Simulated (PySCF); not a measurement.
**C3H5Cl3 (1,2,3-trichloropropane): levels of theory compared**

We compute a comparison of 6 runs (HF/STO-3G, HF/3-21G, B3LYP/6-31G*, B3LYP/def2-SVP, CCSD(T)/def2-SVP) of C3H5Cl3 (1,2,3-trichloropropane). Input form: a Python script.

The results are computed with PySCF 2.14.0.

### Step 1. Starting point

C3H5Cl3: 11 atoms, total charge 0, spin state singlet. SMILES: `ClCC(Cl)CCl`. The coordinates come from a GFN2-xTB relaxation. This is one conformer, not always the lowest.

Bond lengths: Cl1–C2 1.780 Å, C2–C3 1.519 Å, C3–Cl4 1.793 Å, C3–C5 1.520 Å, C5–Cl6 1.782 Å, C2–H7 1.091 Å, C2–H8 1.090 Å, C3–H9 1.093 Å, C5–H10 1.090 Å, C5–H11 1.090 Å. Some angles: Cl1–C2–C3 110.6°, C2–C3–Cl4 109.6°, C2–C3–C5 112.2°, Cl4–C3–C5 107.1°, C3–C5–Cl6 110.1°, Cl1–C2–H7 107.3°, Cl1–C2–H8 107.5°, C3–C2–H7 109.9°, C3–C2–H8 111.1°, C2–C3–H9 110.4°.

### Step 2. Energy and gradient at HF/STO-3G (run 1)

The input, input.xyz:

```xyz
11

Cl    -2.675510    -0.715720    -0.048480
C     -1.151500     0.101430    -0.468380
C     -0.005900    -0.440430     0.368850
Cl     0.298030    -2.153510    -0.065250
C      1.289410     0.318700     0.129080
Cl     1.132660     1.997460     0.706020
H     -1.287010     1.165040    -0.268240
H     -0.972650    -0.062560    -1.531440
H     -0.270190    -0.430010     1.429310
H      2.110560    -0.137380     0.681570
H      1.532110     0.356990    -0.933020
```

The input, calc.py:

```python
# 1,2,3-trichloropropane
import pyscf.grad
from pyscf import gto, scf

mol = gto.Mole()
mol.atom = 'input.xyz'
mol.verbose = 3
mol.max_memory = 1860
mol.basis = 'sto-3g'
mol.build()

calc0 = scf.RHF(mol)
calc0.conv_tol = 1e-10
calc0.kernel()
if not calc0.converged:
    calc0 = calc0.newton().run(calc0.mo_coeff, calc0.mo_occ)

e_tot = calc0.e_tot
print('E = %.10f Eh' % e_tot)
grad = calc0.Gradients().kernel()
dip = calc0.dip_moment()
pop, q = calc0.mulliken_pop()
```

Command:

```
$ OMP_NUM_THREADS=1 python calc.py
```

Standard output:

```text
converged SCF energy = -1478.8744415006
[... 9 lines left out ...]
Dipole moment(X, Y, Z, Debye):  1.67350,  1.04543, -0.67450
[... 59 lines left out ...]
charge of   10H =      0.11038
```

Run time: 3.9 s. Hardware: 1 thread of Intel Xeon at 2.70GHz, shared host; peak memory 0.12 GiB.

### Step 3. Energy and gradient at HF/3-21G (run 2)

The input, run.py:

```python
from pyscf import gto

mol = gto.M(
    atom='''
Cl      -2.675510      -0.715720      -0.048480
C       -1.151500       0.101430      -0.468380
C       -0.005900      -0.440430       0.368850
Cl       0.298030      -2.153510      -0.065250
C        1.289410       0.318700       0.129080
Cl       1.132660       1.997460       0.706020
H       -1.287010       1.165040      -0.268240
H       -0.972650      -0.062560      -1.531440
H       -0.270190      -0.430010       1.429310
H        2.110560      -0.137380       0.681570
H        1.532110       0.356990      -0.933020
''',
    spin=0,
    verbose=4,
    max_memory=1860,
    basis='3-21g',
    charge=0,
)

hf = mol.RHF()
hf.conv_tol = 1e-10
hf.kernel()
if not hf.converged:
    hf = hf.newton().run(hf.mo_coeff, hf.mo_occ)

etot = hf.e_tot
print('E(%s) = %.9f' % ('HF', etot))
grad = hf.nuc_grad_method().kernel()
hf.analyze()
```

Command:

```
$ OMP_NUM_THREADS=1 python run.py
```

Standard output:

```text
PySCF version 2.14.0

[... 87 lines left out ...]
MO #1   energy= -104.118345437691  occ= 2
[... 14 lines left out ...]
MO #16  energy= -7.96536451241109  occ= 2
[... 14 lines left out ...]
MO #31  energy= -0.524029092483898 occ= 2
[... 14 lines left out ...]
MO #46  energy= 0.363044868889397  occ= 0
[... 14 lines left out ...]
MO #61  energy= 0.958040481019969  occ= 0
[... 14 lines left out ...]
MO #76  energy= 2.36004554096573   occ= 0
[... 90 lines left out ...]
Dipole moment(X, Y, Z, Debye):  1.74235,  1.03492, -0.69948
```

Wall time 4.8 s (1 thread of Intel Xeon at 2.70GHz, shared host); peak memory 0.15 GiB.

Runs 3 to 5 aren't shown in full; the table further down has their settings and results.

### Step 4. The energy at CCSD(T)/def2-SVP (run 6)

The input, start.xyz:

```xyz
11
C3H5Cl3
Cl    -2.675510    -0.715720    -0.048480
C     -1.151500     0.101430    -0.468380
C     -0.005900    -0.440430     0.368850
Cl     0.298030    -2.153510    -0.065250
C      1.289410     0.318700     0.129080
Cl     1.132660     1.997460     0.706020
H     -1.287010     1.165040    -0.268240
H     -0.972650    -0.062560    -1.531440
H     -0.270190    -0.430010     1.429310
H      2.110560    -0.137380     0.681570
H      1.532110     0.356990    -0.933020
```

The input, job.py:

```python
from pyscf import gto, scf, cc

mol = gto.M(
    atom='start.xyz',
    basis='def2-svp',
    verbose=4,
    max_memory=1860,
    spin=0,
)

mf = scf.RHF(mol)
mf.conv_tol = 1e-10
mf.kernel()
if not mf.converged:
    mf = mf.newton().run(mf.mo_coeff, mf.mo_occ)

mycc = cc.CCSD(mf, frozen=18)
mycc.kernel()
e_t = mycc.ccsd_t()
etot = mycc.e_tot + e_t
print('Final energy', etot)
mf.analyze()
```

Command:

```
$ OMP_NUM_THREADS=1 python job.py
```

Standard output:

```text
PySCF version 2.14.0

[... 111 lines left out ...]
MO #6   energy= -11.3125903638912  occ= 2
[... 22 lines left out ...]
MO #29  energy= -0.578409113377016 occ= 2
[... 22 lines left out ...]
MO #52  energy= 0.630753797095918  occ= 0
[... 22 lines left out ...]
MO #75  energy= 1.0635253973654    occ= 0
[... 22 lines left out ...]
MO #98  energy= 1.9910150604729    occ= 0
[... 22 lines left out ...]
MO #121 energy= 3.33336147680579   occ= 0
[... 135 lines left out ...]
Dipole moment(X, Y, Z, Debye):  1.52859,  0.87962, -0.55751
```

It took 2.1 min on 1 thread of Intel Xeon at 2.70GHz, shared host; peak memory 1.1 GiB.

### Step 5. All runs side by side

```csv
run,level,integration grid,Cartesian functions,energy (Eh),dipole moment (D) of the reference,HOMO energy (eV),LUMO energy (eV),wall time
1,HF/STO-3G,–,no,-1478.874442,2.09,-10.61,7.84,3.9 s
2,HF/3-21G,–,no,-1487.752200,2.14,-12.04,4.19,4.8 s
3,B3LYP/6-31G* (spherical functions),5,no,-1497.911027,1.73,-8.18,-0.15,71 s
4,B3LYP/6-31G* (Cartesian functions),5,yes,-1497.923155,1.73,-8.18,-0.15,64 s
5,B3LYP/def2-SVP,5,no,-1497.447767,1.57,-7.96,0.23,66 s
6,CCSD(T)/def2-SVP,–,no,-1495.404655,1.85,-11.77,4.24,2.1 min
```

### Step 6. What came out

| quantity | value |
| --- | --- |
| run 6: total energy | -1495.40465 Eh |
| run 6: dipole moment (Hartree–Fock density) | 1.85 D |
| run 6: HOMO energy (Hartree–Fock orbitals) | -11.77 eV |
| run 6: LUMO energy (Hartree–Fock orbitals) | 4.24 eV |
| run 6: HOMO–LUMO gap (Hartree–Fock orbitals) | 16.02 eV |
| run 6: correlation energy (18 core orbitals frozen) | -916.0 mEh |
| run 6: (T) correction | -24.84 mEh |
| run 6: T1 diagnostic | 0.008 |

Over runs 1, 2, 3, 4, 5 the dipole moment (its size) runs from 1.57 D (B3LYP/def2-SVP) to 2.14 D (HF/3-21G). The two ends differ in method and basis. Over runs 1, 2, 3, 4, 5 the HOMO–LUMO gap runs from 8.03 eV (B3LYP/6-31G*) to 18.45 eV (HF/STO-3G). In run 1 the basis is minimal, so the values are rough. All runs together took 5.6 min, the longest 2.1 min.
